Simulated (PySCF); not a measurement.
# The electron affinity along group 16

Calculated with PySCF 2.14 from differences of total energies of unrestricted determinants, without spin-orbit coupling. Values in eV. The last column holds reference values (measured affinities from photodetachment; the arrow runs from anion to atom). Unmarked ones compare directly (S terms, centres of terms, or small fine structure); those marked * lie between the lowest fine-structure levels and include a spin-orbit shift.

| element | configurations | LDA | PBE | PBE0 | r2SCAN | MP2 (valence) | SCS-MP2 (valence) | reference |
| --- | --- | --- | --- | --- | --- | --- | --- | --- |
| O (aug-cc-pVQZ with one added diffuse shell each of s, p, d, f, g type, non-relativistic) | [He] 2s2 2p5 → [He] 2s2 2p4 | 2.104 | 1.830 | 1.405 | 1.539 | 1.503 | 1.481 | 1.461 |
| S (aug-cc-pV(Q+d)Z with one added diffuse shell each of s, p, d, f, g type, non-relativistic) | [Ne] 3s2 3p5 → [Ne] 3s2 3p4 | 2.397 | 2.171 | 2.067 | 2.130 | 2.022 | 2.033 | 2.077 * |
| Se (aug-cc-pVQZ-PP with one added diffuse shell each of s, p, d, f, g type with ECP10MDF, ECP) | [Ar] 3d10 4s2 4p5 → [Ar] 3d10 4s2 4p4 | 2.334 | 2.088 | 2.007 | 2.053 | 1.937 | 1.949 | 2.021 * |
| Te (aug-cc-pVQZ-PP with one added diffuse shell each of s, p, d, f, g type with ECP28MDF, ECP) | [Kr] 4d10 5s2 5p5 → [Kr] 4d10 5s2 5p4 | 2.318 | 2.074 | 2.027 | 2.031 | 1.940 | 1.955 | 1.971 * |
| Po (aug-cc-pVQZ-PP with one added diffuse shell each of s, p, d, f, g type with ECP60MDF, ECP) | [Xe] 4f14 5d10 6s2 6p5 → [Xe] 4f14 5d10 6s2 6p4 | 2.224 | 1.964 | 1.899 | 1.878 | 1.781 | 1.796 | n/a |

The highest occupied level of the anion is positive for O⁻ at LDA, PBE, PBE0, r2SCAN; S⁻ at LDA, PBE, PBE0, r2SCAN; Se⁻ at LDA, PBE, PBE0, r2SCAN; Te⁻ at LDA, PBE, r2SCAN; Po⁻ at LDA, PBE, r2SCAN, so there the basis helps to hold the electron.

For Po a determinant mixes LS terms or the coupling is close to jj, so these rows are model values.

"Valence" correlates the outer s and p shells and, in groups 3 to 12 and the f block, the outer d or f shell, open or full, or the next shell where the ion has no valence electron left; the wider scheme adds the next inner shell.
